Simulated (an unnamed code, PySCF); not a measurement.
Noncovalent pair: H2O (SMILES O) (first 3 atoms) with C2H4 (SMILES C=C); geometry from B3LYP-D3(BJ)/def2-TZVP.
(charge 0, multiplicity 1):
```json
[
 {"atom": "O", "x (Å)": "0.1368", "y (Å)": "0.0734", "z (Å)": "-0.5066"},
 {"atom": "H", "x (Å)": "-0.6768", "y (Å)": "0.5221", "z (Å)": "-0.7576"},
 {"atom": "H", "x (Å)": "0.1165", "y (Å)": "0.0402", "z (Å)": "0.4589"},
 {"atom": "C", "x (Å)": "-0.3149", "y (Å)": "-0.5844", "z (Å)": "2.8146"},
 {"atom": "C", "x (Å)": "0.3134", "y (Å)": "0.5830", "z (Å)": "2.8648"},
 {"atom": "H", "x (Å)": "-1.3944", "y (Å)": "-0.6533", "z (Å)": "2.8764"},
 {"atom": "H", "x (Å)": "0.2248", "y (Å)": "-1.5182", "z (Å)": "2.7135"},
 {"atom": "H", "x (Å)": "1.3930", "y (Å)": "0.6522", "z (Å)": "2.8070"},
 {"atom": "H", "x (Å)": "-0.2267", "y (Å)": "1.5163", "z (Å)": "2.9696"}
]
```

Basis-set superposition error: the interaction energy with monomers in their own basis, and in the dimer's basis (counterpoise).

The values were computed with the unnamed code (Gaussian basis) for Hartree–Fock, density functionals and correlated methods; PySCF for M06-2X. Each number belongs to the level named beside it.

```
level                uncorrected (meV)  counterpoise (meV)  difference
-------------------  -----------------  ------------------  ----------
SVWN5/def2-TZVPPD               -199.7              -195.3         4.4
revPBE/def2-TZVPPD               -50.4               -46.2         4.2
r2SCAN/def2-TZVPPD              -117.4              -114.7         2.7
B97M-V/def2-TZVPPD              -113.2              -109.4         3.8
B3LYP/def2-TZVPPD                -72.3               -69.1         3.2
BHLYP/def2-TZVPPD                -85.0               -82.4         2.6
M06-2X/def2-TZVPPD              -116.6              -113.5         3.1
MP2/aug-cc-pVQZ                 -121.5              -112.0         9.5
SCS-MP2/aug-cc-pVDZ             -115.6               -69.3        46.3
CCSD/aug-cc-pVDZ                -113.7               -70.9        42.8
```

The error is largest for SCS-MP2/aug-cc-pVDZ (46.3 meV) and smallest for BHLYP/def2-TZVPPD (2.6 meV).

The unnamed code is a program for electronic structure.
